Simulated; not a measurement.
Input file for the program: R-B3LYP/def2-TZVPPD on CH3Cl (SMILES CCl) with ghost functions, monomers drawn apart or pushed together. Files ending in .json are basis or fitting sets from the Basis Set Exchange.

Input:
```yaml
crystal:
  periodic: [false, false, false]
  atoms:
    - {symbol: C, position_ang: [0.52335483, 0.14139210, 3.72719140]}
    - {symbol: Cl, position_ang: [-1.24459118, 0.46643963, 3.59139140]}
    - {symbol: H, position_ang: [0.91243612, 0.04258897, 2.71751216]}
    - {symbol: H, position_ang: [0.97621374, 0.97929207, 4.24843994]}
    - {symbol: H, position_ang: [0.64999531, -0.77582128, 4.29425102]}
basis:
  gaussian:
    orbitals: def2-TZVPPD.json
    ghost_atoms:
      - {symbol: N, position_ang: [0.27941773, 0.08280984, 0.00810242]}
      - {symbol: H, position_ang: [0.43855938, 0.86483503, -0.61656779]}
      - {symbol: H, position_ang: [0.13857952, -0.73979550, -0.56683603]}
      - {symbol: H, position_ang: [-0.58876023, 0.26029502, 0.50291554]}
hamiltonian:
  xc: {name: B3LYP}
scf: {lower_state_search: off}
```

Task: Predict the final total energy.

Result: -500.1600 hartree.
